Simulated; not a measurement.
# Two structures, one formula

Two relaxed structures of C₄H₃N, closed shell (PBE0-D4/def2-TZVP; forces vanish, vibrations not checked).

A:

C1  (1.040, 1.862, 1.132)
C2  (0.476, 0.884, 0.481)
N3  (-0.065, -0.032, -0.104)
C4  (-0.280, -0.873, -1.172)
C5  (-1.117, -1.226, -0.206)
H6  (1.917, 1.686, 1.744)
H7  (0.163, -0.952, -2.151)
H8  (0.643, 2.868, 1.071)
(Å)

B:

| atom | x (Å) | y (Å) | z (Å) |
| --- | --- | --- | --- |
| C1 | 0.0336 | -0.1210 | -0.0040 |
| C2 | 0.6156 | 0.8332 | 0.6317 |
| N3 | 1.3042 | 1.6130 | 1.3020 |
| C4 | -0.2373 | -0.9189 | -1.1928 |
| C5 | -0.9751 | -1.1619 | -0.1532 |
| H6 | 0.9560 | 2.5740 | 1.2790 |
| H7 | 0.0390 | -1.1239 | -2.2129 |
| H8 | -1.7629 | -1.7176 | 0.3258 |

Basis: def2-TZVPP; cores frozen in the correlated methods. B3LYP uses VWN-RPA correlation.

(1) Which structure is lower at CCSD(T), and by how much? (An estimate is asked for; the value comes from the calculation.)

No T1 diagnostic of these runs exceeds 0.016.

Answers

(1) By the calculation: B, by 1.404 eV (electronic energy, against the other). By their contacts, A is C₄H₃N ([CH2][C][N]1[C][CH]1) and B is C₄H₃N (N=C=C1C=C1).

All methods give the same order:

```
   method  E(B) − E(A) (eV)
   PBE-D4            -1.401
r2SCAN-D4            -1.415
  PBE0-D4            -1.478
 B3LYP-D4            -1.377
  wB97M-V            -1.411
       HF            -1.410
      MP2            -1.498
     CCSD            -1.444
  CCSD(T)            -1.404
```

Labels in which every atom is bracketed show which atoms are joined, not bond orders.

For scale, one of the runs: CCSD(T)/def2-TZVPP, 197 basis functions, launched by `dft run in.yaml --threads 2 --pin off --events-out ev --progress --plain --max-ram 4352MiB`. Time: 72 s of wall clock on 2 CPU threads of an Intel Xeon Platinum 8259CL; the host was shared. Peak host memory: 2.5 GiB.
